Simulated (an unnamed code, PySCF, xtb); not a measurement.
Acid–base and redox partners of c1ccoc1. Gas-phase values, no solvent. Strings in code marks are SMILES.

Quantity: gas-phase deprotonation enthalpy at 298 K, in kcal/mol. The restricted reference of `c1ccoc1` and `[c-]1ccoc1` is unstable towards unrestricted orbitals. Enthalpy corrections at 298 K come from GFN2-xTB frequencies (xtb). Levels without diffuse functions put anions too high.

Level 1: frozen-core MP2/aug-cc-pVTZ // B3LYP-D3(BJ)/def2-TZVPD (unnamed code)
Level 2: B3LYP/6-311+G** // B3LYP-D3(BJ)/def2-TZVPD (PySCF)
Level 3: PBE/6-31G* // B3LYP-D3(BJ)/def2-TZVPD (PySCF)
Level 4: frozen-core MP2/6-31G* // B3LYP-D3(BJ)/def2-TZVPD (PySCF)

```json
[
 {"species": "proton removed from C1: `[c-]1ccoc1` (not the most acidic site)", "level 1": "392.8", "level 2": "394.6", "level 3": "410.7", "level 4": "412.1"},
 {"species": "proton removed from C3: `[c-]1ccco1`", "level 1": "389.2", "level 2": "390.4", "level 3": "406.1", "level 4": "407.1"}
]
```
